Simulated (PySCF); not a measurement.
## C4H10S: core ionisation energies

C4H10S.
Structure used (PBE0-D3(BJ)/def2-SVP), in Å, numbered top down from 1:
```
atom  x, y, z in Å
C1    -2.0603    0.6715    0.4674
C2    -0.9282    0.0409   -0.3281
C3     0.3667   -0.0787    0.4661
C4     1.4968   -0.7049   -0.3323
S5     3.0375   -0.9516    0.6016
H6    -2.2896    0.0823    1.3697
H7    -2.9833    0.7428   -0.1274
H8    -1.7975    1.6893    0.7980
H9    -0.7425    0.6329   -1.2419
H10   -1.2330   -0.9615   -0.6773
H11    0.6789    0.9226    0.8139
H12    0.1988   -0.6756    1.3788
H13    1.7098   -0.1241   -1.2441
H14    1.2180   -1.7177   -0.6664
H15    3.2951    0.3558    0.8235
```

Computed with delta-SCF UKS SCAN, pcX-2 on the ionised atom, pcseg-1 elsewhere, spin-free X2C (PySCF 2.14.0). Each binding energy is the total energy of the core-ionised species, with the hole localised on one atom, minus that of the ground state; both are solved self-consistently, so orbital relaxation is included.

Q: Give the core binding energies atom by atom.

A: 
| atom(s) | environment | level | binding energy (eV) | above the level's lowest (eV) | count |
| --- | --- | --- | --- | --- | --- |
| S5 | thiol sulfur | S 1s | 2477.14 | 0.00 | 1 |
| C4 | sp3 carbon bound to sulfur | C 1s | 291.29 | +0.63 | 1 |
| C2 | chain CH2 carbon | C 1s | 290.69 | +0.03 | 1 |
| C1 | methyl carbon | C 1s | 290.68 | +0.02 | 1 |
| C3 | chain CH2 carbon | C 1s | 290.66 | 0.00 | 1 |

The listed C 1s values span 0.63 eV, from C3 (bonded to 2 C and 2 H) to C4 (bonded to S, C and 2 H). The widest gap between neighbouring values is 0.60 eV, between 290.69 and 291.29 eV. The values 290.66, 290.68 and 290.69 eV lie too close for their order to be trusted.

Q: Which photon wavelength matches the C 1s of C1 threshold?

A: λ = hc/E = 12398.42 eV Å / 290.68 eV = 42.653 Å.

Q: Which photon energy gives electrons from C 1s of C1 a kinetic energy of 50 eV, and what is their de Broglie wavelength?

A: hν = 290.68 + 50 = 340.68 eV, recoil neglected; λ = 12.264 Å/√(E/eV) = 1.73 Å.

Not every level is listed. The structure is a single PBE0-D3(BJ)/def2-SVP conformer in the gas phase; no vibrational or solvent corrections.

The run took 47 s of wall time on one thread of an Arm Neoverse V1, no GPU, shared host, and the process peaked at 0.61 GiB of memory.
